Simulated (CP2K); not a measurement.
**C3H7F (1-fluoropropane) at PBE/6-31G(d) (spherical functions)**

Aim: the vertical ionisation energy of C3H7F (1-fluoropropane) at PBE/6-31G* (spherical functions), from 2 runs. 

Program for the calculation: CP2K 2026.2.

2 further runs of the same task are left out: 2 that didn't finish.

### Step 1. Starting point

C3H7F has 11 atoms, charge 0, and is taken as a singlet. As SMILES, `CCCF`. Geometry: relaxed at PBE0-D4/def2-TZVP. This is one conformer, not always the lowest.

Bond lengths: C1–C2 1.519 Å, C2–C3 1.507 Å, C3–F4 1.387 Å, C1–H5 1.091 Å, C1–H6 1.092 Å, C1–H7 1.094 Å, C2–H8 1.095 Å, C2–H9 1.096 Å, C3–H10 1.096 Å, C3–H11 1.094 Å. Some angles: C1–C2–C3 113.2°, C2–C3–F4 110.4°, C1–C2–H8 110.4°, C1–C2–H9 110.4°, C3–C2–H8 108.6°, C3–C2–H9 107.4°, C2–C1–H5 110.9°, C2–C1–H6 111.2°, C2–C1–H7 111.1°, C2–C3–H10 111.3°.

### Step 2. A single-point energy at PBE/6-31G(d) (spherical functions)

File calc.inp:

```
&GLOBAL
 PROJECT_NAME calc
 RUN_TYPE ENERGY
 PRINT_LEVEL MEDIUM
&END GLOBAL
&FORCE_EVAL
 METHOD Quickstep
 &DFT
  BASIS_SET_FILE_NAME ./6_31gs.basis
  POTENTIAL_FILE_NAME POTENTIAL
  &QS
   METHOD GAPW
   EPS_DEFAULT 1.0E-10
  &END QS
  &MGRID
   CUTOFF 280
   REL_CUTOFF 50
   NGRIDS 4
  &END MGRID
  &POISSON
   PERIODIC NONE
   POISSON_SOLVER MULTIPOLE
  &END POISSON
  &SCF
   SCF_GUESS ATOMIC
   EPS_SCF 1.0E-07
   MAX_SCF 100
   ADDED_MOS 3
   &DIAGONALIZATION
    ALGORITHM STANDARD
   &END DIAGONALIZATION
   &MIXING
    METHOD DIRECT_P_MIXING
    ALPHA 0.4
   &END MIXING
  &END SCF
  &XC
   &XC_FUNCTIONAL
    &GGA_X_PBE
    &END GGA_X_PBE
    &GGA_C_PBE
    &END GGA_C_PBE
   &END XC_FUNCTIONAL
  &END XC
  &PRINT
   &MOMENTS
    PERIODIC F
    REFERENCE COM
    MAX_MOMENT 1
   &END MOMENTS
   &MO ON
    ENERGIES T
    OCCUPATION_NUMBERS T
    NDIGITS 6
    &EACH
     QS_SCF 0
    &END EACH
    ADD_LAST NUMERIC
   &END MO
   &LOWDIN ON
   &END LOWDIN
   &HIRSHFELD OFF
   &END HIRSHFELD
  &END PRINT
 &END DFT
 &SUBSYS
  &CELL
   ABC 9.9 11.1 10
   PERIODIC NONE
  &END CELL
  &COORD
   C      4.568185     6.818055     4.806430
   C      5.329505     5.527745     4.557250
   C      4.866245     4.388655     5.428490
   F      3.540085     4.083335     5.159940
   H      3.500685     6.680415     4.625440
   H      4.920455     7.617195     4.151330
   H      4.691345     7.154315     5.839790
   H      5.236135     5.225825     3.509130
   H      6.399315     5.671885     4.746590
   H      4.930995     4.648745     6.490870
   H      5.453015     3.482805     5.248710
  &END COORD
  &KIND C
   BASIS_SET 6-31Gs
   POTENTIAL ALL
   LEBEDEV_GRID 194
   RADIAL_GRID 100
  &END KIND
  &KIND F
   BASIS_SET 6-31Gs
   POTENTIAL ALL
   LEBEDEV_GRID 194
   RADIAL_GRID 100
  &END KIND
  &KIND H
   BASIS_SET 6-31Gs
   POTENTIAL ALL
   LEBEDEV_GRID 194
   RADIAL_GRID 100
  &END KIND
 &END SUBSYS
&END FORCE_EVAL
```

Command:

```
$ OMP_NUM_THREADS=1 cp2k.psmp -i calc.inp -o calc.out
```

The program printed:

```text
CP2K| version string:                                       CP2K version 2026.2
[...]
 GLOBAL| Method name                                                        CP2K
[...]
 GLOBAL| Run type                                                         ENERGY
[...]
 DFT| Spin restricted Kohn-Sham (RKS) calculation                            RKS
 DFT| Multiplicity                                                             1
[...]
 DFT| Charge                                                                   0
[...]
 FUNCTIONAL| GGA_X_PBE:
[...]
 FUNCTIONAL| GGA_C_PBE:
[...]
 QS| Method:                                                                GAPW
[...]
 QS| Density cutoff [a.u.]:                                                140.0
[...]
 QS| Relative density cutoff [a.u.]:                                        25.0
[...]
                             - Atoms:                                         11
[...]
                             - Spherical basis functions:                     70
[...]
 Number of electrons:                                                         34
[...]
     1 P_Mix/Diag. 0.40E+00    0.8     0.47324347      -218.5256607505 -2.19E+02
[...]
    14 DIIS/Diag.  0.63E-07    0.8     0.00000006      -218.0901176791  0.00E+00
  *** SCF run converged in    14 steps ***
[...]
  Overlap energy of the core charge distribution:               0.00000573470290
  Self energy of the core charge distribution:               -201.77494725403753
  Core Hamiltonian energy:                                    -22.91517668460158
  Hartree energy:                                              59.01384979829957
  Exchange-correlation energy:                                -11.78578001566830
[...]
                     Mulliken Population Analysis
 #  Atom  Element  Kind  Atomic population                           Net charge
       1     C        1          6.488628                             -0.488628
       2     C        1          6.323968                             -0.323968
       3     C        1          5.958700                              0.041300
       4     F        2          9.309567                             -0.309567
       5     H        3          0.824103                              0.175897
       6     H        3          0.837988                              0.162012
       7     H        3          0.842597                              0.157403
       8     H        3          0.835387                              0.164613
       9     H        3          0.849725                              0.150275
      10     H        3          0.866504                              0.133496
      11     H        3          0.862832                              0.137168
 # Total charge                             34.000000                  0.000000
[...]
  Dipole moment [Debye]
    X=  0.1424943E+01 Y=  0.4944232E+00 Z=  0.1188782E+00  Total=      1.5129606
 ENERGY| Total FORCE_EVAL ( QS ) energy [hartree]           -218.090117679115224
[...]
```

Run time: 12 s. Hardware: 1 thread of Arm Neoverse V2, shared host; peak memory 0.62 GiB.

### Step 3. The doublet cation, same level

File gas.inp:

```
&FORCE_EVAL
  METHOD QUICKSTEP
  &DFT
    BASIS_SET_FILE_NAME ./6_31gs.basis
    POTENTIAL_FILE_NAME POTENTIAL
    CHARGE 1
    MULTIPLICITY 2
    UNRESTRICTED_KOHN_SHAM T
    &QS
      METHOD GAPW
      EPS_DEFAULT 1.0E-10
    &END
    &MGRID
      CUTOFF 280
      REL_CUTOFF 50
      NGRIDS 4
    &END
    &POISSON
      PERIODIC NONE
      POISSON_SOLVER MULTIPOLE
    &END
    &SCF
      SCF_GUESS ATOMIC
      EPS_SCF 1.0E-06
      MAX_SCF 40
      &OT
        MINIMIZER DIIS
        PRECONDITIONER FULL_ALL
      &END
      &OUTER_SCF
        EPS_SCF 1.0E-06
        MAX_SCF 8
      &END
    &END
    &XC
      &XC_FUNCTIONAL
        &GGA_X_PBE
        &END
        &GGA_C_PBE
        &END
      &END
    &END
    &PRINT
      &MOMENTS
        PERIODIC F
        REFERENCE COM
        MAX_MOMENT 1
      &END
      &MO_CUBES
        NLUMO 3
        NHOMO -1
        WRITE_CUBE F
      &END
      &LOWDIN ON
      &END
      &HIRSHFELD OFF
      &END
    &END
  &END
  &SUBSYS
    &CELL
      ABC 9.9 11.1 10
      PERIODIC NONE
    &END
    &COORD
      C     -0.289630     1.245420    -0.153930
      C      0.471690    -0.044890    -0.403110
      C      0.008430    -1.183980     0.468130
      F     -1.317730    -1.489300     0.199580
      H     -1.357130     1.107780    -0.334920
      H      0.062640     2.044560    -0.809030
      H     -0.166470     1.581680     0.879430
      H      0.378320    -0.346810    -1.451230
      H      1.541500     0.099250    -0.213770
      H      0.073180    -0.923890     1.530510
      H      0.595200    -2.089830     0.288350
    &END
    &TOPOLOGY
      &CENTER_COORDINATES
      &END
    &END
    &KIND C
      BASIS_SET 6-31Gs
      POTENTIAL ALL
      LEBEDEV_GRID 194
      RADIAL_GRID 100
    &END
    &KIND F
      BASIS_SET 6-31Gs
      POTENTIAL ALL
      LEBEDEV_GRID 194
      RADIAL_GRID 100
    &END
    &KIND H
      BASIS_SET 6-31Gs
      POTENTIAL ALL
      LEBEDEV_GRID 194
      RADIAL_GRID 100
    &END
  &END
&END

&GLOBAL
  PROJECT gas
  RUN_TYPE ENERGY
  PRINT_LEVEL MEDIUM
&END
```

Command:

```
$ OMP_NUM_THREADS=1 cp2k.psmp gas.inp > gas.out
```

The program printed, cut to the lines that bear on the results:

```text
CP2K| version string:                                       CP2K version 2026.2
[...]
 GLOBAL| Method name                                                        CP2K
[...]
 GLOBAL| Run type                                                         ENERGY
[...]
 DFT| Spin unrestricted (spin-polarized) Kohn-Sham calculation               UKS
 DFT| Multiplicity                                                             2
[...]
 DFT| Charge                                                                   1
[...]
 FUNCTIONAL| GGA_X_PBE:
[...]
 FUNCTIONAL| GGA_C_PBE:
[...]
 QS| Method:                                                                GAPW
[...]
 QS| Density cutoff [a.u.]:                                                140.0
[...]
 QS| Relative density cutoff [a.u.]:                                        25.0
[...]
                             - Atoms:                                         11
[...]
                             - Spherical basis functions:                     70
[...]
 Number of electrons:                                                         17
[...]
     1 OT DIIS     0.15E+00    1.5     0.25210764      -203.5435576803 -2.04E+02
[...]
    19 OT DIIS     0.15E+00    1.5     0.00000079      -217.6928238529 -3.85E-09
  *** SCF run converged in    19 steps ***
[...]
  Overlap energy of the core charge distribution:               0.00000573470290
  Self energy of the core charge distribution:               -201.77494725403753
  Core Hamiltonian energy:                                    -23.36861853438506
  Hartree energy:                                              59.52574888265704
  Exchange-correlation energy:                                -11.41180980839790
[...]
                     Mulliken Population Analysis
 #  Atom  Element  Kind  Atomic population (alpha,beta) Net charge  Spin moment
       1     C        1         3.316902     3.199325    -0.516227     0.117578
       2     C        1         3.267828     3.122877    -0.390705     0.144951
       3     C        1         3.063849     2.940385    -0.004234     0.123464
       4     F        2         4.690790     4.404957    -0.095748     0.285833
       5     H        3         0.376785     0.359232     0.263982     0.017553
[...]
  Dipole moment [Debye]
    X=  0.2499494E+01 Y=  0.1298452E+01 Z=  0.2813810E+00  Total=      2.8306576
[...]
 HOMO - LUMO gap [eV] :    0.062029
 ENERGY| Total FORCE_EVAL ( QS ) energy [hartree]           -217.692823852851689
[...]
```

It took 92 s on 1 thread of Arm Neoverse V2, shared host; peak memory 0.77 GiB.

### Step 4. Summary of results

At PBE/6-31G* (spherical functions):

| quantity | value |
| --- | --- |
| singlet C3H7F: total energy | -218.09012 Eh |
| singlet C3H7F: dipole moment | 1.51 D |
| singlet C3H7F: HOMO energy | -7.11 eV |
| singlet C3H7F: LUMO energy | 1.98 eV |
| singlet C3H7F: HOMO–LUMO gap | 9.09 eV |
| doublet cation: total energy | -217.69282 Eh |
| doublet cation: HOMO energy (highest over α and β) | -14.36 eV |
| doublet cation: LUMO energy (lowest over α and β) | -14.30 eV |
| doublet cation: ⟨S²⟩ | 0.751 |
| vertical ionisation energy (to the doublet cation) | 10.811 eV |

**Reading.** The vertical ionisation energy comes to 10.81 eV (1043 kJ/mol). −ε(HOMO) before ionisation, 7.11 eV, is 3.70 eV below this ionisation energy.
